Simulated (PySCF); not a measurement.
A run that did not reach its result, on `CC#CCC[O-]` (driver script around PySCF, density fitting, GFN2-xTB geometry as the base; each input is a line of settings and coordinates in Å).

Command:
```bash
OMP_NUM_THREADS=1 python probes_run.py task.json out
```
Input:
```
{"job": {"kind": "uv", "xc": "B3LPY", "basis": "pcSseg-0", "nstates": 25, "ntriplets": 5, "tda": false, "scf": {"max_cycle": 99}}, "charge": -1, "multiplicity": 5}
C      2.705839    -0.284758     0.078831
C      1.297564    -0.011653     0.320051
C      0.142692     0.238856     0.551408
C     -1.260898     0.467867     0.704056
C     -2.136239    -0.111751    -0.528377
O     -3.405730     0.089474    -0.398451
H      3.279786    -0.225812     1.008732
H      3.117536     0.441820    -0.626114
H      2.835818    -1.284989    -0.342399
H     -1.633761    -0.014835     1.612013
H     -1.473113     1.538994     0.767867
H     -1.818264    -1.211472    -0.592017
H     -1.655621     0.368746    -1.451919
```

Output:
```
KeyError: "LibXCFunctional: name 'B3LPY' not found."
```

Question: What went wrong, and what mends it?

Answer: The functional name B3LPY isn't known to the program. Correct the name (B3LYP). The run gave no result.

Conformer computed: `[CH3:1][C:2]#[C:3][CH2:4][CH2:5][O-:6]`: C3–C4–C5–O6 180°.

Run time: the PySCF run behind this (13 atoms in its input) lasted 0.17 s of wall time on one thread of Arm Neoverse V1, with a peak memory of 0.3 GiB. The host was shared with other jobs, which can slow a run.
